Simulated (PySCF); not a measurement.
# One shape, several levels: doublet CH4Si+

We compute a comparison of 4 runs (UPBE/STO-6G, UMP2/STO-6G, NEVPT2(3,3)/STO-6G, FCI/STO-6G) of doublet CH4Si+. Input form: a Python script.

The calculation is run with PySCF 2.14.0.

7 further runs of the same task are left out: 7 set aside as unsound or not needed.

## 1. The system as given

The species is CH4Si+ (6 atoms), meant as a doublet with charge +1. As SMILES of the parent species, `[CH][SiH3]`. The coordinates come from a GFN2-xTB relaxation. That shape belongs to the parent species and isn't relaxed for this state.

Bond lengths: C1–Si2 1.808 Å, C1–H3 1.070 Å, Si2–H4 1.473 Å, Si2–H5 1.473 Å, Si2–H6 1.464 Å. Angles: C1–Si2–H4 110.4°, C1–Si2–H5 110.4°, C1–Si2–H6 109.0°, Si2–C1–H3 147.9°, H4–Si2–H5 108.7°, H4–Si2–H6 109.2°, H5–Si2–H6 109.2°.

## 2. A single-point energy at UPBE/STO-6G (run 1)

Input file run.py:

```python
from pyscf import gto, dft

molecule = gto.M(
    atom=[
    ('C', (0.667310, -0.852170, 0.734600)),
    ('Si', (-0.258900, 0.404300, -0.178590)),
    ('H', (1.137890, -1.813490, 0.730980)),
    ('H', (-1.544120, -0.143200, -0.644620)),
    ('H', (0.511450, 0.860970, -1.347520)),
    ('H', (-0.513620, 1.543590, 0.705170)),
],
    max_memory=1860,
    charge=1,
    spin=1,
    basis='sto-6g',
    verbose=3,
)

calc0 = dft.UKS(molecule, xc='pbe')
calc0.conv_tol = 1e-10
calc0.grids.level = 5
calc0.kernel()
if not calc0.converged:
    calc0 = calc0.newton().run(calc0.mo_coeff, calc0.mo_occ)

energy = calc0.e_tot
print(f'total energy: {energy:.8f} hartree')
```

The run is started by

```console
$ OMP_NUM_THREADS=1 python run.py
```

The program printed:

```text
converged SCF energy = -328.197973565655  <S^2> = 0.76484152  2S+1 = 2.0147869
total energy: -328.19797357 hartree
```

Wall time 5.7 s (1 thread of Arm Neoverse V1, shared host); peak memory 0.2 GiB.

## 3. The energy at UMP2/STO-6G (run 2)

Input file calc.py:

```python
from pyscf import gto, scf, mp

molecule = gto.M(
    atom='''
C        0.667310      -0.852170       0.734600
Si      -0.258900       0.404300      -0.178590
H        1.137890      -1.813490       0.730980
H       -1.544120      -0.143200      -0.644620
H        0.511450       0.860970      -1.347520
H       -0.513620       1.543590       0.705170
''',
    basis='sto-6g',
    verbose=4,
    charge=1,
    spin=1,
    max_memory=1860,
)

calc0 = scf.UHF(molecule)
calc0.conv_tol = 1e-10
calc0.kernel()
if not calc0.converged:
    calc0 = calc0.newton().run(calc0.mo_coeff, calc0.mo_occ)

pt = mp.MP2(calc0, frozen=6).run()
etot = pt.e_tot
print('Final energy', etot)
```

The run is started by

```console
$ OMP_NUM_THREADS=1 python calc.py
```

The program printed:

```text
PySCF version 2.14.0

[... 90 lines left out ...]
converged SCF energy = -327.626830920572  <S^2> = 0.75614839  2S+1 = 2.006139
[... 1 line left out ...]
******** <class 'pyscf.mp.ump2.UMP2'> ********
nocc = (np.int64(6), np.int64(5)), nmo = (12, 12)
frozen orbitals 6
E(UMP2) = -327.694449802164  E_corr = -0.0676188815923792
E(SCS-UMP2) = -327.704194814778  E_corr = -0.077363894206152
E_corr(same-spin) = -0.00436011196696502
E_corr(oppo-spin) = -0.0632587696254142
Final energy -327.6944498021641
```

Run time: 1 s. Hardware: 1 thread of Arm Neoverse V1, shared host; peak memory 0.12 GiB.

## 4. A single-point energy at NEVPT2(3,3)/STO-6G (run 3)

Input file calc.py:

```python
import numpy
from pyscf import gto, scf, mp, mcscf, mrpt

mol = gto.M(
    atom='''
C      0.667310    -0.852170     0.734600
Si    -0.258900     0.404300    -0.178590
H      1.137890    -1.813490     0.730980
H     -1.544120    -0.143200    -0.644620
H      0.511450     0.860970    -1.347520
H     -0.513620     1.543590     0.705170
''',
    basis='sto-6g',
    charge=1,
    max_memory=1860,
    spin=1,
    verbose=3,
)

mf = mol.ROHF()
mf.conv_tol = 1e-10
mf.kernel()
if not mf.converged:
    mf = mf.newton().run(mf.mo_coeff, mf.mo_occ)

pt = mp.MP2(scf.addons.convert_to_uhf(mf)).run()
noons, natorbs = mcscf.addons.make_natural_orbitals(pt)
print('natural occupations', numpy.round(noons[:40], 4))
cas = mcscf.CASSCF(mf, 3, 3)
cas.fix_spin_(ss=0.75)
cas.natorb = True
cas.kernel(natorbs)
e_pt2 = mrpt.NEVPT(cas).kernel()
e_tot = cas.e_tot + e_pt2
print(f'total energy: {e_tot:.8f} hartree')
```

The run is started by

```console
$ OMP_NUM_THREADS=1 python calc.py
```

The program printed:

```text
converged SCF energy = -327.625086847176
E(UMP2) = -327.696804597386  E_corr = -0.0717177502098668
E(SCS-UMP2) = -327.706267310679  E_corr = -0.0811804635023649
natural occupations [2.     2.     1.9999 1.9998 1.9998 1.9997 1.9922 1.9893 1.986  1.9846
 1.9828 1.0005 0.0156 0.0141 0.0111 0.0087 0.0081 0.0077]
CASSCF energy = -327.632132302289
CASCI E = -327.632132302289  E(CI) = -2.99961502852807  S^2 = 0.7500000
Sr    (-1)',   E = -0.00042299580788
Si    (+1)',   E = -0.00036772440344
Sijrs (0)  ,   E = -0.03901532512444
Sijr  (+1) ,   E = -0.00443402565485
Srsi  (-1) ,   E = -0.00509566525995
Srs   (-2) ,   E = -0.00240418973309
Sij   (+2) ,   E = -0.00124290908247
Sir   (0)' ,   E = -0.01681398606485
Nevpt2 Energy = -0.069796821130964
total energy: -327.70192912 hartree
```

Run time: 1.1 s. Hardware: 1 thread of Arm Neoverse V1, shared host; peak memory 0.12 GiB.

## 5. A single-point energy at FCI/STO-6G (run 4)

Input file job.py:

```python
from pyscf import gto, mcscf

molecule = gto.M(
    atom='''
C      0.667310    -0.852170     0.734600
Si    -0.258900     0.404300    -0.178590
H      1.137890    -1.813490     0.730980
H     -1.544120    -0.143200    -0.644620
H      0.511450     0.860970    -1.347520
H     -0.513620     1.543590     0.705170
''',
    spin=1,
    max_memory=1860,
    basis='sto-6g',
    charge=1,
    verbose=3,
)

mf = molecule.ROHF()
mf.conv_tol = 1e-10
mf.kernel()
if not mf.converged:
    mf = mf.newton().run(mf.mo_coeff, mf.mo_occ)

cas = mcscf.CASCI(mf, mf.mo_coeff.shape[-1] - 6, (molecule.nelec[0] - 6, molecule.nelec[1] - 6))  # full CI above the frozen core
cas.fix_spin_(ss=0.75)
cas.kernel()
e_final = cas.e_tot
print('E(%s) = %.9f' % ('FCI', e_final))
```

The run is started by

```console
$ OMP_NUM_THREADS=1 python job.py
```

The program printed:

```text
converged SCF energy = -327.625086847176
CASCI E = -327.731662249323  E(CI) = -26.3285272791862  S^2 = 0.7500000
E(FCI) = -327.731662249
```

Run time: 19 s. Hardware: 1 thread of Arm Neoverse V1, shared host; peak memory 0.28 GiB.

## 6. All runs side by side

| run | level | integration grid | frozen core orbitals | energy (Eh) | wall time |
| --- | --- | --- | --- | --- | --- |
| 1 | UPBE/STO-6G | 5 | – | -328.197974 | 5.7 s |
| 2 | UMP2/STO-6G | – | 6 | -327.694450 | 1 s |
| 3 | NEVPT2(3,3)/STO-6G | – | – | -327.701929 | 1.1 s |
| 4 | FCI/STO-6G | – | 6 | -327.731662 | 19 s |

## 7. Results

| quantity | value |
| --- | --- |
| run 4: total energy | -327.73166 Eh |
| run 4: correlation energy (6 core orbitals frozen) | -106.6 mEh |

Against full CI in this basis: UMP2 +37.2 mEh. In runs 1, 2, 3, 4 the basis is minimal, so the values are rough. All runs together took 27 s, the longest 19 s.
